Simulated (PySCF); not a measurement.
Molecule: SMILES C#CCCCl, C4H5Cl.

Atoms are numbered as in `[CH:1]#[C:2][CH2:3][CH2:4][Cl:5]` (H(Xn): hydrogen on atom n).

Spin–spin couplings on one PBE0-D3(BJ)/def2-SVP geometry, PySCF 2.14, gas phase, non-relativistic, equivalent pairs averaged (without the spin–dipole term); isotopes 13C, 1H; functional B3LYP.

Question: How do the couplings (Hz) change with the basis set? Times are CPU seconds on shared hosts with different chips, so compare them loosely. Far from the basis limit: 6-31G*, pcJ-0, def2-TZVP, cc-pVTZ.

Answer: 
| basis set | functions | 1J(C1,H(C1)) | 1J(C1,C2) | 1J(C4,H(C4)) | 1J(C3,H(C3)) | 1J(C2,C3) | 1J(C3,C4) | 2J(C2,H(C1)) | core-s |
| --- | --- | --- | --- | --- | --- | --- | --- | --- | --- |
| 6-31G* | 84 | 239.2 | 186.3 | 164.5 | 160.2 | 76.3 | 50.3 | 35.3 | 3.6 |
| pcJ-0 | 84 | 262.9 | 170.6 | 134.9 | 123.3 | 57.6 | 26.7 | 38.7 | 3.5 |
| pcJ-1 | 189 | 273.8 | 198.7 | 160.1 | 141.5 | 73.5 | 38.6 | 52.3 | 18 |
| def2-TZVP | 191 | 259.3 | 194.6 | 151.7 | 133.8 | 71.2 | 37.3 | 50.6 | 12 |
| cc-pVTZ | 224 | 256.8 | 306.0 | 141.8 | 122.0 | 65.4 | 29.1 | 53.1 | 15 |

The Fermi-contact term samples the wavefunction at the nucleus, which is why sets with added tight s functions (names with J) are made for couplings.

Hardware for the timed runs behind this: one thread of Intel Xeon Platinum 8488C (where recorded). Some machines were shared with other jobs.
